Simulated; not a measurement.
**Nudged elastic band run: H₇NSi**

input.yaml

```yaml
crystal:
  periodic: [false, false, false]
  atoms:
    - { symbol: Si, position_ang: [-0.322322, 0.601841, -0.013465] }
    - { symbol: "N", position_ang: [0.056544, -0.066013, 1.538892] }
    - { symbol: H, position_ang: [-0.684436, -0.467936, 2.09853] }
    - { symbol: H, position_ang: [0.727797, 0.406422, 2.130473] }
    - { symbol: H, position_ang: [0.955843, 0.889333, -0.70939] }
    - { symbol: H, position_ang: [-1.116654, 1.865222, -0.01208] }
    - { symbol: H, position_ang: [-1.108006, -0.407314, -0.765375] }
    - { symbol: H, position_ang: [1.746227, -2.974686, 2.059856] }
    - { symbol: H, position_ang: [1.394208, -2.34907, 1.852061] }
basis:
  gaussian: { orbitals: "6-31G*" }
hamiltonian:
  xc: cam_b3lyp
neb:
  order_check: false
  images: 9
  f_tol: 0.2
  max_iterations: 60
  final_atoms:
    - { symbol: Si, position_ang: [0.38822154, 0.09284923, -0.45266006] }
    - { symbol: "N", position_ang: [-0.04582927, -0.68297808, 2.39135299] }
    - { symbol: H, position_ang: [-0.99737863, -0.98777126, 2.58009401] }
    - { symbol: H, position_ang: [0.14723124, 0.09170755, 3.02096138] }
    - { symbol: H, position_ang: [0.61230939, 0.48125087, -1.87798127] }
    - { symbol: H, position_ang: [0.43732797, 1.34280945, 0.33960233] }
    - { symbol: H, position_ang: [-0.94198037, -0.55454941, -0.39366494] }
    - { symbol: H, position_ang: [1.48019635, -0.83968554, -0.0913974] }
    - { symbol: H, position_ang: [0.56910277, -1.4458338, 2.66319495] }
  initial_path:
    images:
      - { positions_ang: [[-0.322322, 0.601841, -0.013465], [0.056544, -0.066013, 1.538892], [-0.684436, -0.467936, 2.09853], [0.727797, 0.406422, 2.130473], [0.955843, 0.889333, -0.70939], [-1.116654, 1.865222, -0.01208], [-1.108006, -0.407314, -0.765375], [1.746227, -2.974686, 2.059856], [1.394208, -2.34907, 1.852061]] }
      - { positions_ang: [[-0.26551413, 0.50224817, -0.00127619], [0.05396253, -0.08431956, 1.67113687], [-0.70927061, -0.4758656, 2.2236868], [0.76941724, 0.33809618, 2.24986588], [1.02848037, 0.74926743, -0.66430345], [-1.04561224, 1.7585147, -0.06286673], [-1.03162424, -0.53251393, -0.72321426], [1.58122279, -2.64569808, 1.72715249], [1.26813929, -2.11193031, 1.7593206]] }
      - { positions_ang: [[-0.20870627, 0.40265535, 0.01091262], [0.05138105, -0.10262612, 1.80338174], [-0.73410523, -0.48379521, 2.34884361], [0.81103749, 0.26977035, 2.36925875], [1.10111775, 0.60920186, -0.61921691], [-0.97457047, 1.65180739, -0.11365345], [-0.95524247, -0.65771385, -0.68105353], [1.41621858, -2.31671016, 1.39444897], [1.14207057, -1.87479062, 1.6665802]] }
      - { positions_ang: [[-0.1518984, 0.30306252, 0.02310142], [0.04879958, -0.12093268, 1.93562661], [-0.75893984, -0.49172481, 2.47400041], [0.85265773, 0.20144453, 2.48865163], [1.17375512, 0.46913629, -0.57413036], [-0.90352871, 1.54510009, -0.16444018], [-0.87886071, -0.78291378, -0.63889279], [1.25121437, -1.98772224, 1.06174546], [1.01600186, -1.63765092, 1.57383979]] }
      - { positions_ang: [[-0.09509053, 0.20346969, 0.03529023], [0.04621811, -0.13923923, 2.06787149], [-0.78377446, -0.49965441, 2.59915722], [0.89427798, 0.1331187, 2.60804451], [1.24639249, 0.32907072, -0.52904381], [-0.83248695, 1.43839279, -0.21522691], [-0.80247895, -0.9081137, -0.59673206], [1.08621016, -1.65873433, 0.72904195], [0.88993315, -1.40051123, 1.48109939]] }
      - { positions_ang: [[-0.03828266, 0.10387687, 0.04747904], [0.04363663, -0.15754579, 2.20011636], [-0.80860907, -0.50758402, 2.72431402], [0.93589822, 0.06479288, 2.72743739], [1.31902987, 0.18900515, -0.48395727], [-0.76144519, 1.33168549, -0.26601364], [-0.72609719, -1.03331363, -0.55457132], [0.92120595, -1.32974641, 0.39633844], [0.76386444, -1.16337154, 1.38835899]] }
      - { positions_ang: [[0.04701818, 0.10167134, -0.05254878], [0.02574345, -0.26263225, 2.23836369], [-0.84636298, -0.60362146, 2.69547002], [0.77816482, 0.07017581, 2.78614219], [1.17768577, 0.24745429, -0.76276207], [-0.52169056, 1.33391028, -0.14489044], [-0.76927382, -0.93756079, -0.52239005], [1.03300403, -1.23173423, 0.29879127], [0.7249121, -1.21986399, 1.64332618]] }
      - { positions_ang: [[0.13231902, 0.09946581, -0.1525766], [0.00785027, -0.36771871, 2.27661101], [-0.88411689, -0.69965891, 2.66662602], [0.62043143, 0.07555875, 2.84484698], [1.03634168, 0.30590344, -1.04156687], [-0.28193593, 1.33613507, -0.02376725], [-0.81245046, -0.84180794, -0.49020877], [1.14480211, -1.13372206, 0.2012441], [0.68595977, -1.27635644, 1.89829337]] }
      - { positions_ang: [[0.21761986, 0.09726029, -0.25260442], [-0.01004291, -0.47280516, 2.31485834], [-0.92187081, -0.79569636, 2.63778202], [0.46269803, 0.08094168, 2.90355178], [0.89499758, 0.36435258, -1.32037167], [-0.0421813, 1.33835986, 0.09735594], [-0.85562709, -0.7460551, -0.45802749], [1.25660019, -1.03570988, 0.10369694], [0.64700743, -1.33284889, 2.15326056]] }
      - { positions_ang: [[0.3029207, 0.09505476, -0.35263224], [-0.02793609, -0.57789162, 2.35310567], [-0.95962472, -0.89173381, 2.60893802], [0.30496464, 0.08632461, 2.96225658], [0.75365349, 0.42280172, -1.59917647], [0.19757334, 1.34058466, 0.21847913], [-0.89880373, -0.65030226, -0.42584622], [1.36839827, -0.93769771, 0.00614977], [0.6080551, -1.38934135, 2.40822776]] }
      - { positions_ang: [[0.38822154, 0.09284923, -0.45266006], [-0.04582927, -0.68297808, 2.39135299], [-0.99737863, -0.98777126, 2.58009401], [0.14723124, 0.09170755, 3.02096138], [0.61230939, 0.48125087, -1.87798127], [0.43732797, 1.34280945, 0.33960233], [-0.94198037, -0.55454941, -0.39366494], [1.48019635, -0.83968554, -0.0913974], [0.56910277, -1.4458338, 2.66319495]] }
```

Launched with:

```bash
$ dft run input.yaml --threads 1 --pin off --max-ram 2048MiB --backend cpu --events-out ev --progress --plain --runs-dir out
```

Output, in part (warnings, iteration lines, the closing report on the highest movable image, with atoms numbered from 0):

```
NEB end point (image 0): max|allowed force component| = 5.734e-3 eV/Å (the criterion of neb.relax_end_points is 4.000e-2)
NEB end point (image 10): max|allowed force component| = 8.637e-3 eV/Å (the criterion of neb.relax_end_points is 4.000e-2)
NEB iter   1: max|band force component| = 7.806e0 eV/Å  barrier→ = 3.9886 eV  barrier← = 3.9329 eV  Δτ_max = 0.2000 Å  (239 SCF iters)
NEB iter   2: max|band force component| = 2.368e0 eV/Å  barrier→ = 2.5630 eV  barrier← = 2.5073 eV  Δτ_max = 0.1995 Å  (228 SCF iters)
NEB iter   3: max|band force component| = 8.008e0 eV/Å  barrier→ = 2.0633 eV  barrier← = 2.0076 eV  Δτ_max = 0.0996 Å  (222 SCF iters)
NEB iter   4: max|band force component| = 1.537e0 eV/Å  barrier→ = 1.8719 eV  barrier← = 1.8161 eV  Δτ_max = 0.1507 Å  (202 SCF iters)
NEB iter   5: max|band force component| = 6.889e-1 eV/Å  barrier→ = 1.7693 eV  barrier← = 1.7136 eV  Δτ_max = 0.0803 Å  (196 SCF iters)
NEB iter   6: max|band force component| = 1.691e0 eV/Å  barrier→ = 1.7574 eV  barrier← = 1.7016 eV  CI = image 5  Δτ_max = 0.2000 Å  (194 SCF iters)
NEB iter   7: max|band force component| = 1.181e0 eV/Å  barrier→ = 2.2456 eV  barrier← = 2.1898 eV  CI = image 5  Δτ_max = 0.1827 Å  (200 SCF iters)
NEB iter   8: max|band force component| = 2.340e0 eV/Å  barrier→ = 2.3801 eV  barrier← = 2.3244 eV  CI = image 5  Δτ_max = 0.0883 Å  (202 SCF iters)
NEB iter   9: max|band force component| = 5.027e-1 eV/Å  barrier→ = 2.2321 eV  barrier← = 2.1764 eV  CI = image 5  Δτ_max = 0.1828 Å  (198 SCF iters)
NEB iter  10: max|band force component| = 9.371e-1 eV/Å  barrier→ = 2.1852 eV  barrier← = 2.1294 eV  CI = image 5  Δτ_max = 0.0948 Å  (199 SCF iters)
NEB iter  11: max|band force component| = 2.583e-1 eV/Å  barrier→ = 2.1991 eV  barrier← = 2.1434 eV  CI = image 5  Δτ_max = 0.1722 Å  (201 SCF iters)
NEB iter  12: max|band force component| = 1.125e1 eV/Å  barrier→ = 2.5376 eV  barrier← = 2.4819 eV  CI = image 6  Δτ_max = 0.0892 Å  (196 SCF iters)
NEB iter  13: max|band force component| = 1.003e1 eV/Å  barrier→ = 2.2070 eV  barrier← = 2.1513 eV  CI = image 6  Δτ_max = 0.1833 Å  (188 SCF iters)
NEB iter  14: max|band force component| = 1.171e1 eV/Å  barrier→ = 2.1822 eV  barrier← = 2.1265 eV  CI = image 5  Δτ_max = 0.2000 Å  (204 SCF iters)
NEB iter  15: max|band force component| = 1.119e0 eV/Å  barrier→ = 2.1128 eV  barrier← = 2.0571 eV  CI = image 5  Δτ_max = 0.2000 Å  (199 SCF iters)
NEB iter  16: max|band force component| = 9.304e-1 eV/Å  barrier→ = 2.2991 eV  barrier← = 2.2434 eV  CI = image 5  Δτ_max = 0.0968 Å  (199 SCF iters)
NEB iter  17: max|band force component| = 6.388e-1 eV/Å  barrier→ = 2.1935 eV  barrier← = 2.1377 eV  CI = image 5  Δτ_max = 0.0983 Å  (188 SCF iters)
NEB iter  18: max|band force component| = 6.081e-1 eV/Å  barrier→ = 2.1784 eV  barrier← = 2.1226 eV  CI = image 5  Δτ_max = 0.0888 Å  (187 SCF iters)
NEB iter  19: max|band force component| = 5.646e-1 eV/Å  barrier→ = 2.1762 eV  barrier← = 2.1204 eV  CI = image 5  Δτ_max = 0.0731 Å  (184 SCF iters)
NEB iter  20: max|band force component| = 6.945e-1 eV/Å  barrier→ = 2.1774 eV  barrier← = 2.1217 eV  CI = image 5  Δτ_max = 0.0365 Å  (181 SCF iters)
NEB iter  21: max|band force component| = 1.192e-1 eV/Å  barrier→ = 2.1729 eV  barrier← = 2.1172 eV  CI = image 5  Δτ_max = 0.0000 Å  (380 SCF iters)
Total energy: -9477.77686742 eV, -348.3018756096 hartree
Atom 0 at     0.057397    -0.023422     0.112927 Å, force    -0.026337    -0.008368    -0.006919 eV/Å
Atom 1 at     0.156040    -0.283558     1.983536 Å, force    -0.009008     0.040675    -0.008283 eV/Å
Atom 2 at    -0.733479    -0.445667     2.456350 Å, force    -0.008985    -0.010526     0.003639 eV/Å
Atom 3 at     0.697640     0.405045     2.505872 Å, force     0.018099     0.018000     0.006362 eV/Å
Atom 4 at     1.302407     0.392585    -0.564388 Å, force     0.012650    -0.002497     0.014710 eV/Å
Atom 5 at    -0.711696     1.273707     0.199945 Å, force    -0.003461     0.005407     0.001486 eV/Å
Atom 6 at    -0.888249    -0.910478    -0.594229 Å, force    -0.005665     0.002301    -0.003982 eV/Å
Atom 7 at     1.024660    -1.665929     0.513120 Å, force     0.015294     0.007180     0.003348 eV/Å
Atom 8 at     0.744481    -1.244482     1.566369 Å, force     0.007413    -0.052171    -0.010361 eV/Å
Dipole moment:    -0.183509     0.279886     0.639308 e Å
```

The forces met the threshold. The threshold of 0.2 eV/Å is loose, so the images may lie well off the minimum-energy path. Neighbouring images differ by up to 1.6 eV, so the band resolves the path poorly. Another band between the same ends (9 images) ends at a top of the same energy, where a vibrational analysis finds 1 clearly imaginary mode. The orbitals stay closed-shell, which can raise the energy where a bond breaks towards radicals; this wasn't checked here.

Final band (atoms are numbered from 1 in the order of the input):

| image | path coordinate (Å) | energy (eV) | Si1–N2 (Å) | H8–H9 (Å) | Si1–H8 (Å) |
| --- | --- | --- | --- | --- | --- |
| 0 | 0.00 | 0.00 | 1.73 | 0.75 | 4.62 |
| 1 | 0.74 | 0.00 | 1.73 | 0.75 | 4.27 |
| 2 | 1.49 | 0.01 | 1.73 | 0.75 | 3.81 |
| 3 | 2.23 | 0.07 | 1.73 | 0.75 | 3.15 |
| 4 | 2.97 | 0.58 | 1.76 | 0.77 | 2.47 |
| 5 | 3.72 | 2.17 | 1.89 | 1.17 | 1.95 |
| 6 | 4.49 | 1.23 | 2.14 | 1.82 | 1.56 |
| 7 | 5.27 | 0.63 | 2.57 | 2.14 | 1.49 |
| 8 | 6.04 | 0.18 | 2.88 | 2.47 | 1.48 |
| 9 | 6.82 | 0.06 | 2.94 | 2.90 | 1.48 |
| 10 | 7.59 | 0.06 | 2.98 | 2.96 | 1.48 |

Run time: 5.1 min on 1 thread of Arm Neoverse V1 (shared host), peak memory 0.1 GiB.
